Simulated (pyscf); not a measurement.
1,1-elimination: `[CH2]=[Se]` -> `[C]=[Se]` [singlet] + `[H][H]`

Gas phase, singlet surface, charge 0. Bonds broken: C1–H3, C1–H4. Bonds formed: H3–H4. Optimised with ωB97X-D3(BJ)/def2-SVP in PySCF.

Transition state (Å):

```xyz
4

C     -0.6951    -0.7815     0.3215
Se    -0.9998     0.6134     1.2909
H     -1.1575    -1.2492    -0.7237
H     -1.7507    -0.5323    -0.7837
```

One imaginary mode, 1377i cm⁻¹; descent along it reached the two sides named.

```
bond   change  reactant side (Å)  saddle  product side
-----  ------  -----------------  ------  ------------
C1–H3  breaks              1.098   1.235           3.0
C1–H4  breaks              1.098   1.549           3.7
H3–H4   forms              1.863   0.932         0.761
```

Electronic energies relative to the reactant's lowest minimum found (kcal/mol):

```csv
level,barrier,reaction energy,reverse barrier
ωB97X-D3(BJ)/def2-TZVP,93.8,+57.3,36.6
PBE/def2-TZVP,84.4,+55.7,28.7
r²SCAN/def2-TZVP,87.4,+55.9,31.5
B3LYP-D3(BJ)/def2-TZVP,90.0,+55.1,34.9
PBE0-D3(BJ)/def2-TZVP,90.4,+60.1,30.3
M06-2X/def2-TZVP,92.9,+55.4,37.5
ωB97M-D3(BJ)/def2-TZVP,91.4,+54.8,36.6
HF/def2-TZVP,104.1,+54.5,49.6
```

With ωB97M-D3(BJ)/def2-TZVP energies and thermal terms (ideal gas, 1 atm, RRHO with modes under 100 cm⁻¹ raised to 100, one conformer, R ln 2 for chiral ones without a mode under 150 cm⁻¹), in kcal/mol:

```tsv
T (K)	ΔH‡	ΔG‡	ΔH	ΔG
298	86.0	85.3	+49.1	+41.3
600	86.2	84.4	+50.2	+32.8
900	86.2	83.5	+50.6	+24.1
1200	86.2	82.6	+50.7	+15.2
```

The same reactants have a lower exit, to :HC–SeH [singlet] (barrier +82.5 kcal/mol at ωB97M-D3(BJ)/def2-TZVP, against +91.4 kcal/mol here). That other saddle was optimised spin-restricted, though its restricted solution is unstable there, so its barrier is less certain. One saddle was located; it need not be the lowest between these sides. Elements up to Kr have no core potential and no relativistic terms here.
